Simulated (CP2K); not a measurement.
**PM6 run of C4H10O (2-methyl-1-propanol)**

Aim: the vertical ionisation energy of C4H10O (2-methyl-1-propanol) at PM6, from 2 runs. 

Program for the calculation: CP2K 2026.2.

4 further runs of the same task are left out: 3 that didn't finish, 1 set aside as unsound or not needed.

**1. The system as given**

The species is C4H10O (15 atoms), meant as a singlet with charge 0. SMILES: `CC(C)CO`. Geometry: relaxed at PBE0-D4/def2-TZVP. This is one conformer, not always the lowest.

Bond lengths: C1–C2 1.521 Å, C2–C3 1.521 Å, C2–C4 1.522 Å, C4–O5 1.411 Å, C1–H6 1.093 Å, C1–H7 1.093 Å, C1–H8 1.096 Å, C2–H9 1.097 Å, C3–H10 1.093 Å, C3–H11 1.095 Å, C3–H12 1.092 Å, C4–H13 1.093 Å, C4–H14 1.102 Å, O5–H15 0.960 Å. Some angles: C1–C2–C3 111.1°, C1–C2–C4 111.5°, C3–C2–C4 109.7°, C2–C4–O5 114.1°, C1–C2–H9 108.4°, C3–C2–H9 108.8°, C4–C2–H9 107.1°, C2–C1–H6 112.0°, C2–C1–H7 111.1°, C2–C1–H8 110.8°.

**2. The energy at PM6**

The input, molecule.xyz:

```xyz
15

C     -0.894400    -0.093100     1.101200
C      0.344700     0.123400     0.245900
C      1.128800    -1.169000     0.078800
C     -0.012300     0.687300    -1.122400
O     -0.647600     1.946300    -1.078300
H     -1.432100     0.840900     1.285900
H     -0.631200    -0.507000     2.077500
H     -1.582400    -0.796400     0.619200
H      0.983900     0.863600     0.742600
H      2.031500    -1.015500    -0.518300
H      0.523400    -1.931600    -0.421700
H      1.433000    -1.573600     1.046800
H      0.899800     0.836400    -1.706300
H     -0.629200    -0.045900    -1.666100
H     -1.515900     1.834100    -0.684800
```

The input, job.inp:

```
&global
 project job
 run_type ENERGY
 print_level MEDIUM
&end global

&force_eval
 method QS
 &dft
  &qs
   method PM6
   eps_default 1.0E-10
   &se
    &coulomb
     cutoff [angstrom] 50
     rc_range [angstrom] 0
    &end coulomb
    &exchange
     cutoff [angstrom] 50
     rc_range [angstrom] 0
    &end exchange
   &end se
  &end qs
  &poisson
   periodic NONE
   poisson_solver ANALYTIC
  &end poisson
  &scf
   scf_guess ATOMIC
   eps_scf 1.0E-07
   max_scf 80
   added_mos 2
   &diagonalization
    algorithm STANDARD
   &end diagonalization
   &mixing
    method DIRECT_P_MIXING
    alpha 0.4
   &end mixing
  &end scf
  &print
   &moments
    periodic F
    reference COM
    max_moment 1
   &end moments
   &mo ON
    energies T
    occupation_numbers T
    ndigits 6
    &each
     qs_scf 0
    &end each
    add_last NUMERIC
   &end mo
   &hirshfeld OFF
   &end hirshfeld
  &end print
 &end dft
 &subsys
  &cell
   abc 11.6 11.9 11.8
   periodic NONE
  &end cell
  &topology
   coord_file_name molecule.xyz
   coord_file_format XYZ
   &center_coordinates
   &end center_coordinates
  &end topology
 &end subsys
&end force_eval
```

Command:

```sh
$ OMP_NUM_THREADS=1 cp2k.psmp -i job.inp > job.out 2>&1
```

What it wrote:

```text
CP2K| version string:                                       CP2K version 2026.2
[...]
 GLOBAL| Method name                                                        CP2K
[...]
 GLOBAL| Run type                                                         ENERGY
[...]
                             - Atoms:                                         15
[...]
                             - Spherical basis functions:                     30
[...]
 Number of electrons:                                                         32
[...]
     1 P_Mix/Diag. 0.40E+00    0.0     0.75428411       -24.5178509380 -2.45E+01
[...]
    19 DIIS/Diag.  0.66E-07    0.0     0.00000009       -33.7387905245 -9.24E-14
  *** SCF run converged in    19 steps ***
  Core-core repulsion energy [eV]:                           2705.19156085153236
  Core Hamiltonian energy [eV]:                             -1489.44044141750896
  Two-electron integral energy [eV]:                        -4267.66059850288912
  Electronic energy [eV]:                                   -3623.27074066895375
  Total energy [eV]:                                         -918.07917981742116
  Atomic reference energy [eV]:                               915.22136902584293
  Heat of formation [kcal/mol]:                               -65.90268767516348
[...]
 SE_DIPOLE| Moment [Debye]          0.45015563       2.07309559      -0.73342444
 SE_DIPOLE| Derivative [a.u.]       0.00000000       0.00000000       0.00000000
 ENERGY| Total FORCE_EVAL ( QS ) energy [hartree]            -33.738790524474545
[...]
```

It took 1.2 s on 1 thread of Intel Xeon at 2.70GHz, shared host; peak memory 0.25 GiB.

**3. The doublet cation at the same level**

molecule.xyz is that of step 2.

The input, gas.inp:

```
&FORCE_EVAL
   METHOD QS
   &DFT
      CHARGE 1
      MULTIPLICITY 2
      LSD T
      &QS
         METHOD PM6
         EPS_DEFAULT 1.0E-10
         &SE
            &COULOMB
               CUTOFF [angstrom] 50
               RC_RANGE [angstrom] 0
            &END COULOMB
            &EXCHANGE
               CUTOFF [angstrom] 50
               RC_RANGE [angstrom] 0
            &END EXCHANGE
         &END SE
      &END QS
      &POISSON
         PERIODIC NONE
         POISSON_SOLVER ANALYTIC
      &END POISSON
      &SCF
         SCF_GUESS ATOMIC
         EPS_SCF 1.0E-07
         MAX_SCF 80
         ADDED_MOS 2
         &DIAGONALIZATION
            ALGORITHM STANDARD
         &END DIAGONALIZATION
         &MIXING
            METHOD DIRECT_P_MIXING
            ALPHA 0.4
         &END MIXING
      &END SCF
      &PRINT
         &MOMENTS
            PERIODIC F
            REFERENCE COM
            MAX_MOMENT 1
         &END MOMENTS
         &MO ON
            ENERGIES T
            OCCUPATION_NUMBERS T
            NDIGITS 6
            &EACH
               QS_SCF 0
            &END EACH
            ADD_LAST NUMERIC
         &END MO
         &HIRSHFELD OFF
         &END HIRSHFELD
      &END PRINT
   &END DFT
   &SUBSYS
      &CELL
         ABC [angstrom] 11.6 11.9 11.8
         PERIODIC NONE
      &END CELL
      &TOPOLOGY
         COORD_FILE_NAME molecule.xyz
         COORD_FILE_FORMAT XYZ
         &CENTER_COORDINATES
         &END CENTER_COORDINATES
      &END TOPOLOGY
   &END SUBSYS
&END FORCE_EVAL
&GLOBAL
   PROJECT gas
   RUN_TYPE ENERGY
   PRINT_LEVEL MEDIUM
&END GLOBAL
```

Command:

```sh
$ OMP_NUM_THREADS=1 cp2k.psmp -i gas.inp > gas.out 2>&1
```

What it wrote:

```text
CP2K| version string:                                       CP2K version 2026.2
[...]
 GLOBAL| Method name                                                        CP2K
[...]
 GLOBAL| Run type                                                         ENERGY
[...]
                             - Atoms:                                         15
[...]
                             - Spherical basis functions:                     30
[...]
 Number of electrons:                                                         16
[...]
     1 P_Mix/Diag. 0.40E+00    0.0     0.36860185       -24.1299688518 -2.41E+01
[...]
    36 DIIS/Diag.  0.47E-07    0.0     0.00000005       -33.3767498413 -2.84E-13
  *** SCF run converged in    36 steps ***
  Core-core repulsion energy [eV]:                           2705.19156085153236
  Core Hamiltonian energy [eV]:                             -1443.21715939270825
  Two-electron integral energy [eV]:                        -4340.40390655166266
  Electronic energy [eV]:                                   -3613.41911266853958
  Total energy [eV]:                                         -908.22755181700745
  Atomic reference energy [eV]:                               915.22136902584293
  Heat of formation [kcal/mol]:                               161.28126905019462
[...]
 SE_DIPOLE| Moment [Debye]          1.87326649      -1.93648365       2.14500734
 SE_DIPOLE| Derivative [a.u.]       0.00000000       0.00000000       0.00000000
 ENERGY| Total FORCE_EVAL ( QS ) energy [hartree]            -33.376749841341848
[...]
```

It took 1.4 s on 1 thread of Intel Xeon at 2.70GHz, shared host; peak memory 0.25 GiB.

**4. Results**

Level: PM6.

| quantity | value |
| --- | --- |
| singlet C4H10O: total energy | -33.73879 Eh |
| singlet C4H10O: dipole moment | 2.24 D |
| singlet C4H10O: HOMO energy | -10.31 eV |
| singlet C4H10O: LUMO energy | 2.91 eV |
| singlet C4H10O: HOMO–LUMO gap | 13.22 eV |
| singlet C4H10O: heat of formation | -65.9 kcal/mol |
| doublet cation: total energy | -33.37675 Eh |
| doublet cation: HOMO energy (highest over α and β) | -16.76 eV |
| doublet cation: LUMO energy (lowest over α and β) | -9.38 eV |
| doublet cation: heat of formation | 161.3 kcal/mol |
| vertical ionisation energy (to the doublet cation) | 9.852 eV |

In words: The vertical ionisation energy comes to 9.85 eV (227 kcal/mol).
